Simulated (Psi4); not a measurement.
# MP2/def2-TZVP run of C2H3F (SMILES C=CF)

Aim: the vertical ionisation energy of C2H3F at MP2/def2-TZVP, from 2 runs. 

The results are computed with Psi4 1.11.

1 further run of the same task is left out (set aside as unsound or not needed).

### Step 1. The molecule

The species is C2H3F (6 atoms), meant as a singlet with charge 0. SMILES: `C=CF`. Geometry: relaxed at PBE0-D4/def2-TZVP.

Bond lengths: C1–C2 1.316 Å, C2–F3 1.336 Å, C1–H4 1.082 Å, C1–H5 1.081 Å, C2–H6 1.084 Å. Angles: C1–C2–F3 122.3°, C1–C2–H6 125.7°, F3–C2–H6 112.0°, C2–C1–H4 121.6°, C2–C1–H5 119.2°, H4–C1–H5 119.2°.

### Step 2. A single-point energy at MP2/def2-TZVP

c2h3f.in

```
memory 1600 mb

molecule system {
  0 1
  C
  C 1 1.316471
  F 2 1.336209 1 122.33772
  H 1 1.082293 2 121.56065 3 0.00027
  H 1 1.080935 4 119.1985 2 -179.996
  H 2 1.084335 1 125.68503 5 0.00785
  symmetry c1
  no_reorient
  no_com
}

set basis def2-TZVP
set puream true
set e_convergence 1e-09
set d_convergence 1e-08
set scf_type pk
set num_frozen_docc 3
set mp2_type conv

e_tot = energy('mp2')
print_variables()
```

Launch:

```console
$ psi4 -i c2h3f.in -o c2h3f.out -n 1
```

c2h3f.out:

```text
[...]
  Running in c1 symmetry.
[...]
  Nuclear repulsion =   67.793301165398759
[...]
  Multiplicity = 1
[...]
  Nalpha       = 12
  Nbeta        = 12
[...]
    Number of basis functions: 111
[...]
   @RHF iter   1:  -176.88996314392671   -6.73652e-01   3.33064e-03 ADIIS/DIIS
[...]
   @RHF iter  12:  -176.96153061727517   -2.75691e-12   2.28186e-09 DIIS
[...]
    Orbital Energies [Eh]
    ---------------------
    Doubly Occupied:
       1A    -26.306247     2A    -11.325120     3A    -11.232666
       4A     -1.627610     5A     -1.052453     6A     -0.837005
       7A     -0.739442     8A     -0.691589     9A     -0.684384
      10A     -0.588174    11A     -0.556863    12A     -0.385540
[...]
  @RHF Final Energy:  -176.96153061727517
   => Energetics <=
    Nuclear Repulsion Energy =             67.7933011653987592
    One-Electron Energy =                -377.4554767437348914
    Two-Electron Energy =                 132.7006449610609593
    Total Energy =                       -176.9615306172751730
[...]
 Multipole Moments:
 ------------------------------------------------------------------------------------
     Multipole            Electronic (a.u.)      Nuclear  (a.u.)        Total (a.u.)
 ------------------------------------------------------------------------------------
 L = 1.  Multiply by 2.5417464519 to convert [e a0] to [Debye]
 Dipole X            :          0.0001365           -0.0002186           -0.0000821
 Dipole Y            :         -2.1974386            2.7445386            0.5471000
 Dipole Z            :          3.0667495           -3.3588691           -0.2921196
 Magnitude           :                                                    0.6202035
[...]
	SCS-MP2 Total Energy (a.u.)        :  -177.51945299904818
	SOS-MP2 Total Energy (a.u.)        :  -177.47362926092123
	SCSN-MP2 Total Energy (a.u.)       :  -177.20347995458542
[...]
	SOS-PI-MP2 Total Energy (a.u.)     :  -177.55897903486223
[...]
	MP2 Total Energy (a.u.)            :  -177.52575070136103
[...]
```

It took 7.8 s on 1 thread of Intel Xeon Platinum 8375C at 2.90GHz (Ice Lake), shared host; peak memory 0.81 GiB.

### Step 3. The doublet cation

calc.py

```python
import psi4

psi4.set_memory(1600000000)
psi4.set_num_threads(1)
psi4.core.set_output_file('psi4.out', False)

geom = psi4.geometry("""
1 2
C
C 1 1.316471
F 2 1.336209 1 122.33772
H 1 1.082293 2 121.56065 3 0.00027
H 1 1.080935 4 119.1985 2 -179.996
H 2 1.084335 1 125.68503 5 0.00785
symmetry c1
no_reorient
no_com
""")

psi4.set_options({
    'basis': 'def2-TZVP',
    'reference': 'uhf',
    'puream': True,
    'e_convergence': 1e-09,
    'd_convergence': 1e-08,
    'scf_type': 'pk',
    'num_frozen_docc': 3,
    'mp2_type': 'conv',
    'maxiter': 200,
})

e_tot = psi4.energy('mp2')
print(f'total energy {e_tot:.8f} hartree = {e_tot * 27.211386:.5f} eV')
```

Launch:

```console
$ python calc.py
```

psi4.out:

```text
[...]
  Running in c1 symmetry.
[...]
  Nuclear repulsion =   67.793301165398759
[...]
  Multiplicity = 2
[...]
  Nalpha       = 12
  Nbeta        = 11
[...]
    Number of basis functions: 111
[...]
   @UHF iter   1:  -176.56166140652201   -3.45350e-01   2.72596e-03 DIIS/ADIIS
[...]
   @UHF iter  15:  -176.62450636626977   -1.23919e-11   5.30802e-09 DIIS
[...]
   @S^2 Observed:                7.559137266E-01
[...]
    Orbital Energies [Eh]
    ---------------------
    Alpha Occupied:
       1A    -26.605133     2A    -11.680728     3A    -11.586130
       4A     -1.918346     5A     -1.420033     6A     -1.141384
       7A     -1.039144     8A     -0.995153     9A     -0.988650
      10A     -0.895169    11A     -0.859760    12A     -0.759854
    Alpha Virtual:
      13A     -0.163784    14A     -0.045182    15A     -0.026362
      16A     -0.007987    17A      0.015573    18A      0.061364
      19A      0.071398    20A      0.081088    21A      0.179523
      22A      0.184461    23A      0.190400    24A      0.246240
      25A      0.302854    26A      0.338126    27A      0.365836
[...]
  @UHF Final Energy:  -176.62450636626977
   => Energetics <=
    Nuclear Repulsion Energy =             67.7933011653987592
    One-Electron Energy =                -370.0425824037146185
    Two-Electron Energy =                 125.6247748720461033
    Total Energy =                       -176.6245063662697703
  UHF NO Occupations:
  HONO-2 :   10  A 1.9994355
  HONO-1 :   11  A 1.9986462
[...]
 Multipole Moments:
 ------------------------------------------------------------------------------------
     Multipole            Electronic (a.u.)      Nuclear  (a.u.)        Total (a.u.)
 ------------------------------------------------------------------------------------
 L = 1.  Multiply by 2.5417464519 to convert [e a0] to [Debye]
 Dipole X            :          0.0001691           -0.0002186           -0.0000495
 Dipole Y            :         -1.4470503            2.7445386            1.2974883
 Dipole Z            :          2.0814543           -3.3588691           -1.2774148
 Magnitude           :                                                    1.8207868
[...]
	SCS-MP2 Total Energy (a.u.)        :  -177.13137136013592
	SOS-MP2 Total Energy (a.u.)        :  -177.09007577160011
	SCSN-MP2 Total Energy (a.u.)       :  -176.84254707373881
[...]
	SOS-PI-MP2 Total Energy (a.u.)     :  -177.16767067248850
[...]
	MP2 Total Energy (a.u.)            :  -177.13636763631914
[...]
```

Standard output:

```text
total energy -177.13636764 hartree = -4820.12607 eV
```

It took 10 s on 1 thread of Intel Xeon Platinum 8375C at 2.90GHz (Ice Lake), shared host; peak memory 0.81 GiB.

### Step 4. Outcome

Level: MP2/def2-TZVP, 3 core orbitals frozen.

| quantity | value |
| --- | --- |
| singlet C2H3F: total energy | -177.52575 Eh |
| singlet C2H3F: HOMO energy (Hartree–Fock orbitals) | -10.49 eV |
| singlet C2H3F: LUMO energy (Hartree–Fock orbitals) | 4.11 eV |
| singlet C2H3F: HOMO–LUMO gap (Hartree–Fock orbitals) | 14.60 eV |
| singlet C2H3F: correlation energy (3 core orbitals frozen) | -564.2 mEh |
| doublet cation: total energy | -177.13637 Eh |
| doublet cation: HOMO energy (Hartree–Fock orbitals) (highest over α and β) | -20.68 eV |
| doublet cation: LUMO energy (Hartree–Fock orbitals) (lowest over α and β) | -8.00 eV |
| doublet cation: correlation energy (3 core orbitals frozen) | -511.9 mEh |
| doublet cation: ⟨S²⟩ of the reference determinant | 0.756 |
| vertical ionisation energy (to the doublet cation) | 10.596 eV |

What this shows: The vertical ionisation energy comes to 10.60 eV (1022 kJ/mol).
